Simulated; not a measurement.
# C2H4FNO: rotation by 120° about the C2–N3 bond, part 2 of 4

Aim: the minimum-energy path and barrier of the rotation by 120° about the C2–N3 bond. The ends are relaxed first, then joined by a nudged elastic band. SMILES of the start: OCN=CF.

RKS PBE/cc-pVDZ. The steps go on from the part before.

## 5. Nudged elastic band

crystal.atoms is end A as relaxed above, and neb.final_atoms is end B, turned to lie on A. With 7 inner images the band has 9 in all. The start path is listed, through a guess of the saddle.

input.yaml

```yaml
crystal:
  periodic: [false, false, false]
  atoms:
    - { symbol: O, position_ang: [-0.171324, 0.350024, 1.963691] }
    - { symbol: C, position_ang: [-0.524732, 0.074294, 0.629824] }
    - { symbol: "N", position_ang: [0.60214, 0.334683, -0.264055] }
    - { symbol: C, position_ang: [0.73088, -0.310794, -1.337805] }
    - { symbol: F, position_ang: [-0.131862, -1.280454, -1.777178] }
    - { symbol: H, position_ang: [0.255639, 1.231195, 1.947003] }
    - { symbol: H, position_ang: [-1.37573, 0.706829, 0.26785] }
    - { symbol: H, position_ang: [-0.856271, -0.985676, 0.605195] }
    - { symbol: H, position_ang: [1.559861, -0.166502, -2.051825] }
basis:
  gaussian: { orbitals: cc-pVDZ }
hamiltonian:
  xc: pbe
neb:
  order_check: false
  images: 7
  f_tol: 0.03
  max_iterations: 58
  final_atoms:
    - { symbol: O, position_ang: [0.11542476, 0.24317049, 1.56735695] }
    - { symbol: C, position_ang: [-0.84316245, -0.10676847, 0.59527434] }
    - { symbol: "N", position_ang: [-0.37568968, -0.57965429, -0.70142694] }
    - { symbol: C, position_ang: [0.72939261, -0.26785573, -1.2078504] }
    - { symbol: F, position_ang: [1.68169721, 0.57173862, -0.642943] }
    - { symbol: H, position_ang: [0.70039345, 0.91424483, 1.16171899] }
    - { symbol: H, position_ang: [-1.56167604, 0.72148454, 0.36155149] }
    - { symbol: H, position_ang: [-1.43998225, -0.92744099, 1.04265319] }
    - { symbol: H, position_ang: [1.08220338, -0.61532, -2.1936346] }
  initial_path:
    images:
      - { positions_ang: [[-0.171324, 0.350024, 1.963691], [-0.524732, 0.074294, 0.629824], [0.60214, 0.334683, -0.264055], [0.73088, -0.310794, -1.337805], [-0.131862, -1.280454, -1.777178], [0.255639, 1.231195, 1.947003], [-1.37573, 0.706829, 0.26785], [-0.856271, -0.985676, 0.605195], [1.559861, -0.166502, -2.051825]] }
      - { positions_ang: [[-0.24642036, 0.47268817, 1.88059907], [-0.51718335, 0.00599754, 0.64198878], [0.64275393, 0.17462758, -0.19916754], [0.73904548, -0.29383179, -1.32316486], [-0.22205277, -0.95932454, -1.80045718], [0.28584849, 1.24058939, 1.83753756], [-1.34881586, 0.52574706, 0.19088155], [-0.81168245, -1.01322636, 0.76174188], [1.5671079, -0.19966805, -2.00725927]] }
      - { positions_ang: [[-0.32151672, 0.59535234, 1.79750714], [-0.5096347, -0.06229892, 0.65415357], [0.68336786, 0.01457217, -0.13428008], [0.74721095, -0.27686958, -1.30852472], [-0.31224354, -0.63819508, -1.82373636], [0.31605797, 1.24998378, 1.72807213], [-1.32190173, 0.34466512, 0.1139131], [-0.76709389, -1.04077673, 0.91828876], [1.57435479, -0.23283409, -1.96269353]] }
      - { positions_ang: [[-0.39661308, 0.71801651, 1.71441521], [-0.50208605, -0.13059538, 0.66631835], [0.72398179, -0.14548325, -0.06939263], [0.75537643, -0.25990737, -1.29388458], [-0.4024343, -0.31706562, -1.84701553], [0.34626746, 1.25937817, 1.61860669], [-1.29498759, 0.16358318, 0.03694464], [-0.72250534, -1.06832709, 1.07483565], [1.58160169, -0.26600014, -1.9181278]] }
      - { positions_ang: [[-0.47170944, 0.84068068, 1.63132328], [-0.4945374, -0.19889185, 0.67848313], [0.76459572, -0.30553866, -0.00450517], [0.7635419, -0.24294517, -1.27924444], [-0.49262507, 0.00406384, -1.87029471], [0.37647694, 1.26877255, 1.50914125], [-1.26807345, -0.01749876, -0.04002381], [-0.67791679, -1.09587745, 1.23138253], [1.58884858, -0.29916619, -1.87356206]] }
      - { positions_ang: [[-0.32492589, 0.69130313, 1.6153317], [-0.58169366, -0.175861, 0.65768093], [0.47952437, -0.37406757, -0.17873561], [0.75500458, -0.24917281, -1.26139593], [0.0509555, 0.14598253, -1.56345678], [0.45745607, 1.18014062, 1.42228569], [-1.3414741, 0.16724707, 0.06037001], [-0.86843315, -1.05376834, 1.18420019], [1.46218728, -0.37820464, -1.9535802]] }
      - { positions_ang: [[-0.17814234, 0.54192558, 1.59934011], [-0.66884993, -0.15283016, 0.63687874], [0.19445302, -0.44259648, -0.35296605], [0.74646726, -0.25540045, -1.24354742], [0.59453607, 0.28790123, -1.25661886], [0.5384352, 1.09150869, 1.33543012], [-1.41487475, 0.35199289, 0.16076384], [-1.05894952, -1.01165922, 1.13701786], [1.33552598, -0.4572431, -2.03359833]] }
      - { positions_ang: [[-0.03135879, 0.39254804, 1.58334853], [-0.75600619, -0.12979931, 0.61607654], [-0.09061833, -0.51112538, -0.5271965], [0.73792994, -0.26162809, -1.22569891], [1.13811664, 0.42981993, -0.94978093], [0.61941432, 1.00287676, 1.24857455], [-1.48827539, 0.53673871, 0.26115766], [-1.24946588, -0.9695501, 1.08983552], [1.20886468, -0.53628155, -2.11361647]] }
      - { positions_ang: [[0.11542476, 0.24317049, 1.56735695], [-0.84316245, -0.10676847, 0.59527434], [-0.37568968, -0.57965429, -0.70142694], [0.72939261, -0.26785573, -1.2078504], [1.68169721, 0.57173862, -0.642943], [0.70039345, 0.91424483, 1.16171899], [-1.56167604, 0.72148454, 0.36155149], [-1.43998225, -0.92744099, 1.04265319], [1.08220338, -0.61532, -2.1936346]] }
```

On the command line:

```console
$ dft run input.yaml --threads 1 --pin off --max-ram 2048MiB --backend cpu --events-out ev --progress --plain --runs-dir out
```

Output (excerpt; [...] marks lines left out):

```text
Warning: RAYON_NUM_THREADS=1 ignored (pool sized by the plan → 1); use --threads N
[...]
Functional definition: PBE
[...]
1061 factors; their error is unknown
[...]
mean field -8383.45917312 eV, -308.0864420993 hartree, gradient 2.2e-5 eV, S^2 0.000000; 0 other end points of the search recorded, 0 dependent functions left out
[...]
reference -8383.45919996 eV, -308.0864430859 hartree; 20, 20 occupied and 70, 70 virtual orbitals, 1061 factors
1061 factors; their error is unknown
[...]
Atom 5 at     0.165295     1.448187     1.153591 Å, force     0.000082     0.000180    -0.002356 eV/Å
Atom 6 at    -1.391923     0.121962     0.108558 Å, force    -0.000692     0.001300     0.000143 eV/Å
Atom 7 at    -0.949216    -1.137987     1.329177 Å, force    -0.000518    -0.000000     0.000566 eV/Å
Atom 8 at     1.542553    -0.578240    -1.931677 Å, force     0.000035     0.001032     0.001147 eV/Å
Dipole moment:    -0.013725     0.138482    -0.303992 e Å
this run last wrote the band of iteration 19 to <dir>
```

Wall time 5.8 min (1 thread of Arm Neoverse V1, shared host); peak memory 0.12 GiB.

## 6. The band, image by image

Images 0 and 8 are the ends. Energies count from image 0; the path length is the program's own measure over all atoms.

| image | path (Å) | energy (eV) | dihedral O1–C2–N3–C4 (°) | band force (eV/Å) |
| --- | --- | --- | --- | --- |
| 0 | 0.000 | 0.0000 | 151 | - |
| 1 | 0.624 | 0.0101 | 176 | 0.007 |
| 2 | 1.247 | 0.0256 | -161 | 0.007 |
| 3 | 1.871 | 0.0538 | -138 | 0.005 |
| 4 | 2.494 | 0.0980 | -115 | 0.010 |
| 5* | 3.118 | 0.1264 | -93 | 0.007 |
| 6 | 3.678 | 0.0910 | -72 | 0.010 |
| 7 | 4.238 | 0.0220 | -49 | 0.007 |
| 8 | 4.798 | -0.0063 | -27 | - |

The star marks the climbing image.

image, energy (eV) and a bar:
```
        0      0.000 #
        1      0.010 ####
        2      0.026 #######
        3      0.054 ##############
        4      0.098 ########################
        5      0.126 ##############################
        6      0.091 ######################
        7      0.022 ######
        8     -0.006
```

The top of the band by iteration:

| iteration | highest image above image 0 (eV) | largest band force (eV/Å) |
| --- | --- | --- |
| 1 | 136.0038 | 752.646 |
| 3 | 29.9134 | 170.882 |
| 5 | 6.6035 | 43.661 |
| 7 | 0.8730 | 8.638 |
| 9 | 0.4247 | 3.265 |
| 11 | 0.2491 | 1.645 |
| 13 | 0.2343 | 1.464 |
| 15 | 0.1253 | 0.184 |
| 17 | 0.1264 | 0.086 |
| 19 | 0.1264 | 0.010 |

The band as a trajectory file:

```xyz
9
image=0 dE=0.0000
O    -0.171    0.350    1.964
C    -0.525    0.074    0.630
N     0.602    0.335   -0.264
C     0.731   -0.311   -1.338
F    -0.132   -1.280   -1.777
H     0.256    1.231    1.947
H    -1.376    0.707    0.268
H    -0.856   -0.986    0.605
H     1.560   -0.167   -2.052
9
image=1 dE=0.0101
O    -0.231    0.465    1.975
C    -0.470    0.003    0.668
N     0.726    0.131   -0.161
C     0.730   -0.308   -1.341
F    -0.329   -0.940   -1.939
H     0.160    1.356    1.876
H    -1.312    0.546    0.166
H    -0.774   -1.061    0.766
H     1.590   -0.237   -2.029
9
image=2 dE=0.0256
O    -0.244    0.565    1.939
C    -0.450   -0.076    0.703
N     0.781   -0.111   -0.085
C     0.733   -0.304   -1.328
F    -0.415   -0.525   -2.046
H     0.093    1.459    1.727
H    -1.281    0.385    0.113
H    -0.748   -1.119    0.947
H     1.618   -0.320   -1.988
9
image=3 dE=0.0538
O    -0.219    0.651    1.859
C    -0.456   -0.166    0.735
N     0.772   -0.341   -0.045
C     0.739   -0.285   -1.304
F    -0.386   -0.101   -2.069
H     0.042    1.526    1.509
H    -1.300    0.210    0.107
H    -0.737   -1.161    1.138
H     1.632   -0.380   -1.947
9
image=4 dE=0.0980
O    -0.192    0.719    1.742
C    -0.468   -0.257    0.759
N     0.735   -0.538   -0.040
C     0.750   -0.250   -1.268
F    -0.288    0.301   -1.982
H    -0.023    1.553    1.258
H    -1.342    0.019    0.123
H    -0.709   -1.185    1.316
H     1.624   -0.409   -1.925
9
image=5 dE=0.1264
O    -0.071    0.647    1.663
C    -0.562   -0.291    0.731
N     0.519   -0.828   -0.125
C     0.754   -0.263   -1.226
F     0.082    0.835   -1.720
H     0.165    1.448    1.154
H    -1.392    0.122    0.109
H    -0.949   -1.138    1.329
H     1.543   -0.578   -1.932
9
image=6 dE=0.0910
O     0.056    0.478    1.614
C    -0.689   -0.257    0.669
N     0.149   -0.971   -0.323
C     0.743   -0.288   -1.195
F     0.669    1.091   -1.295
H     0.434    1.243    1.134
H    -1.430    0.376    0.121
H    -1.239   -1.025    1.244
H     1.395   -0.696   -1.986
9
image=7 dE=0.0220
O     0.124    0.313    1.575
C    -0.788   -0.183    0.623
N    -0.200   -0.843   -0.556
C     0.723   -0.283   -1.196
F     1.259    0.963   -0.890
H     0.632    1.023    1.132
H    -1.484    0.600    0.230
H    -1.398   -0.939    1.152
H     1.221   -0.696   -2.089
9
image=8 dE=-0.0063
O     0.115    0.243    1.567
C    -0.843   -0.107    0.595
N    -0.376   -0.580   -0.701
C     0.729   -0.268   -1.208
F     1.682    0.572   -0.643
H     0.700    0.914    1.162
H    -1.562    0.721    0.362
H    -1.440   -0.927    1.043
H     1.082   -0.615   -2.194
```

## 7. Frequencies at the highest image

The geometry is the highest inner image of the first converged band.

input.yaml

```yaml
crystal:
  periodic: [false, false, false]
  atoms:
    - { symbol: O, position_ang: [-0.07075, 0.647192, 1.663165] }
    - { symbol: C, position_ang: [-0.562301, -0.291106, 0.73064] }
    - { symbol: "N", position_ang: [0.518689, -0.828429, -0.125015] }
    - { symbol: C, position_ang: [0.754144, -0.262568, -1.225926] }
    - { symbol: F, position_ang: [0.082112, 0.834587, -1.719812] }
    - { symbol: H, position_ang: [0.165295, 1.448187, 1.153591] }
    - { symbol: H, position_ang: [-1.391923, 0.121962, 0.108558] }
    - { symbol: H, position_ang: [-0.949216, -1.137987, 1.329177] }
    - { symbol: H, position_ang: [1.542553, -0.57824, -1.931677] }
basis:
  gaussian: { orbitals: cc-pVDZ }
hamiltonian:
  xc: pbe
phonons: {}
```

On the command line:

```console
$ dft run input.yaml --threads 1 --pin off --max-ram 2048MiB --backend cpu --events-out ev --progress --plain --runs-dir out
```

Output (excerpt; [...] marks lines left out):

```text
Warning: RAYON_NUM_THREADS=1 ignored (pool sized by the plan → 1); use --threads N
[...]
[... 1 set-up line as earlier in the session ...]
[...]
1061 factors; their error is unknown
[...]
mean field -8383.33275066 eV, -308.0817961596 hartree, gradient 6.2e-5 eV, S^2 0.000000; 0 other end points of the search recorded, 0 dependent functions left out
[...]
reference -8383.33277754 eV, -308.0817971476 hartree; 20, 20 occupied and 70, 70 virtual orbitals, 1061 factors
[...]
1061 factors; their error is unknown
[...]
WARN: phonons: modes at or below zero, which the zero-point energy, F, S and C_V leave out: 1, the lowest at -89.92 cm⁻¹. A minimum has none, and a first-order saddle one
[...]
Atom 5 at     0.165295     1.448187     1.153591 Å, force    -0.000116     0.000145    -0.002408 eV/Å
Atom 6 at    -1.391923     0.121962     0.108558 Å, force    -0.000307     0.001306    -0.000061 eV/Å
Atom 7 at    -0.949216    -1.137987     1.329177 Å, force    -0.000570    -0.000009     0.000543 eV/Å
Atom 8 at     1.542553    -0.578240    -1.931677 Å, force     0.000042     0.000986     0.001148 eV/Å
Dipole moment:    -0.013726     0.138482    -0.303991 e Å
Vibrations: -89.92 243.77 306.61 382.76 581.45 684.35 883.09 906.51 1000.52 1018.39 1072.65 1205.08 1297.95 1343.17 1376.00 1442.24 1719.22 2910.71 3037.99 3104.71 3647.39 cm⁻¹, zero-point energy 1.745980 eV
```

Wall time 84 s (1 thread of Arm Neoverse V1, shared host); peak memory 0.12 GiB.

Of 21 modes, 1 is imaginary by more than 30 cm⁻¹ (90i cm⁻¹).

(Continued in part 3 of 4.)
